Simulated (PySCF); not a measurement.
# C3H4FN (SMILES FCC1=NC1): levels of theory compared

Wanted: a comparison of 3 runs (PBE/ANO-RCC-MB, PBE/ANO-RCC-VDZ, PBE/ANO-RCC-VDZP) of C3H4FN. Input form: a Python script.

Program for the calculation: PySCF 2.14.0.

### Step 1. The structure to begin with

C3H4FN has 9 atoms, charge 0, and is taken as a singlet. As SMILES, `FCC1=NC1`. The shape is that of a GFN2-xTB optimisation. This is one conformer, not always the lowest.

Bond lengths: F1–C2 1.371 Å, C2–C3 1.459 Å, C3–N4 1.255 Å, C3–C5 1.454 Å, N4–C5 1.499 Å, C2–H6 1.098 Å, C2–H7 1.098 Å, C5–H8 1.082 Å, C5–H9 1.082 Å. Some angles: F1–C2–C3 111.7°, C2–C3–N4 145.7°, C2–C3–C5 147.6°, N4–C3–C5 66.7°, C3–N4–C5 63.0°, C3–C5–N4 50.3°, F1–C2–H6 107.4°, F1–C2–H7 107.3°, C3–C2–H6 110.5°, C3–C2–H7 110.4°.

### Step 2. A single-point energy at PBE/ANO-RCC-MB (sfX2C) (run 1)

mol.xyz reads:

```xyz
9

F     -0.963540     1.474060     0.993130
C      0.209450     0.765350     1.040900
C      0.289370    -0.217830    -0.033970
N      0.980520    -1.124020    -0.560580
C     -0.340730    -0.817050    -1.199140
H      0.252880     0.268850     2.019390
H      1.031870     1.488400     0.959640
H     -1.134750    -1.540460    -1.071730
H     -0.325060    -0.297290    -2.147660
```

input.py reads:

```python
from pyscf import gto, dft

mol = gto.M(
    atom='mol.xyz',
    spin=0,
    max_memory=1860,
    charge=0,
    verbose=3,
    basis='ano-rcc-mb',
)

mf = dft.RKS(mol)
mf.xc = 'pbe'
mf = mf.x2c()
mf.conv_tol = 1e-10
mf.grids.level = 4
mf.kernel()
if not mf.converged:
    mf = mf.newton().run(mf.mo_coeff, mf.mo_occ)

e_final = mf.e_tot
print('Final energy', e_final)
```

The run is started by

```sh
OMP_NUM_THREADS=1 python input.py
```

What it wrote:

```text
converged SCF energy = -270.849255902483
Final energy -270.84925590248304
```

Wall time 11 s (1 thread of Arm Neoverse V1, shared host); peak memory 0.25 GiB.

### Step 3. The energy at PBE/ANO-RCC-VDZ (sfX2C) (run 2)

geometry.xyz reads:

```xyz
9
C3H4FN
F     -0.963540     1.474060     0.993130
C      0.209450     0.765350     1.040900
C      0.289370    -0.217830    -0.033970
N      0.980520    -1.124020    -0.560580
C     -0.340730    -0.817050    -1.199140
H      0.252880     0.268850     2.019390
H      1.031870     1.488400     0.959640
H     -1.134750    -1.540460    -1.071730
H     -0.325060    -0.297290    -2.147660
```

job.py reads:

```python
from pyscf import gto, dft

system = gto.M(
    atom='geometry.xyz',
    max_memory=1860,
    verbose=4,
    basis='ano-rcc-vdz',
)

calc0 = dft.RKS(system)
calc0.xc = 'pbe'
calc0 = calc0.x2c()
calc0.conv_tol = 1e-10
calc0.grids.level = 4
calc0.kernel()
if not calc0.converged:
    calc0 = calc0.newton().run(calc0.mo_coeff, calc0.mo_occ)

e_tot = calc0.e_tot
print('Final energy', e_tot)
```

The run is started by

```sh
OMP_NUM_THREADS=1 python job.py
```

What it wrote:

```text
PySCF version 2.14.0

[... 84 lines left out ...]
converged SCF energy = -271.085609126191
Final energy -271.08560912619123
```

It took 14 s on 1 thread of Arm Neoverse V1, shared host; peak memory 0.31 GiB.

### Step 4. A single-point energy at PBE/ANO-RCC-VDZP (sfX2C) (run 3)

input.py reads:

```python
# FCC1=NC1
from pyscf import gto, dft

mol = gto.M(
    atom='''
F   -0.963540   1.474060   0.993130
C    0.209450   0.765350   1.040900
C    0.289370  -0.217830  -0.033970
N    0.980520  -1.124020  -0.560580
C   -0.340730  -0.817050  -1.199140
H    0.252880   0.268850   2.019390
H    1.031870   1.488400   0.959640
H   -1.134750  -1.540460  -1.071730
H   -0.325060  -0.297290  -2.147660
''',
    max_memory=1860,
    basis='ano-rcc-vdzp',
    verbose=3,
)

mf = dft.RKS(mol, xc='pbe')
mf = mf.x2c()
mf.grids.level = 4
mf.conv_tol = 1e-10
mf.kernel()
if not mf.converged:
    mf = mf.newton().run(mf.mo_coeff, mf.mo_occ)

e_final = mf.e_tot
print('E = %.10f Eh' % e_final)
```

The run is started by

```sh
OMP_NUM_THREADS=1 python input.py
```

What it wrote:

```text
converged SCF energy = -271.188565065454
E = -271.1885650655 Eh
```

Run time: 38 s. Hardware: 1 thread of Arm Neoverse V1, shared host; peak memory 0.46 GiB.

### Step 5. All runs side by side

| run | level | energy (Eh) | dipole moment (D) | HOMO energy (eV) | LUMO energy (eV) | wall time |
| --- | --- | --- | --- | --- | --- | --- |
| 1 | PBE/ANO-RCC-MB (sfX2C) | -270.849256 | 0.89 | -7.37 | -2.70 | 11 s |
| 2 | PBE/ANO-RCC-VDZ (sfX2C) | -271.085609 | 0.97 | -6.56 | -1.83 | 14 s |
| 3 | PBE/ANO-RCC-VDZP (sfX2C) | -271.188565 | 1.05 | -6.46 | -1.59 | 38 s |

### Step 6. Results

| quantity | value |
| --- | --- |
| run 3: total energy | -271.18857 Eh |
| run 3: dipole moment | 1.05 D |
| run 3: HOMO energy | -6.46 eV |
| run 3: LUMO energy | -1.59 eV |
| run 3: HOMO–LUMO gap | 4.87 eV |

The dipole moment (its size) runs from 0.89 D (PBE/ANO-RCC-MB) to 1.05 D (PBE/ANO-RCC-VDZP). The HOMO–LUMO gap runs from 4.67 eV (PBE/ANO-RCC-MB) to 4.87 eV (PBE/ANO-RCC-VDZP). In run 1 the basis is minimal, so the values are rough. All runs together took 64 s, the longest 38 s.
